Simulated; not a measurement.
Molecule: sum formula H3Si2OCl2, charge 0, multiplicity 2. It need not be the lowest isomer of its formula. 
Coordinates optimised at B3LYP-D3(BJ)/def2-TZVP:
```
O
Si 1 1.6164
Si 1 1.6562 2 147.63
H 3 1.4757 1 107.25 2 -174.20
H 3 1.4776 4 110.49 1 118.97
H 3 1.4779 4 110.29 5 121.86
Cl 2 2.0660 1 108.96 3 -123.58
Cl 2 2.0746 1 109.26 3 -4.28
```
Charge 0, spin multiplicity 2.


Quantity: enthalpy of formation at 298 K (from the atomisation energy, B3LYP-D3(BJ)/def2-TZVP harmonic zero-point and thermal terms from the program, and the atoms' enthalpies of formation in the G2/97 table, which holds older values for B and Si; no spin-orbit terms, and no core term in the frozen-core levels), in kcal/mol. Valence correlation only, unless marked. UHF or UKS for open shells. No spin-orbit coupling. Non-relativistic unless marked X2C. The coupled-cluster limit lacks core correlation, which all-electron functionals hold. CBS(X,Y): correlation extrapolated as X^-3; Hartree-Fock from the larger set.

```tsv
level	program	enthalpy of formation at 298 K (kcal/mol)
HF/STO-3G	unnamed code	-37.3
HF/6-31G	unnamed code	159.5
```

Task: Predict the CCSD(T)/CBS(cc-pV(T+d)Z,cc-pV(Q+d)Z) result.

Result: -137.0 kcal/mol, so HF/6-31G differs from it by 296.5 kcal/mol.
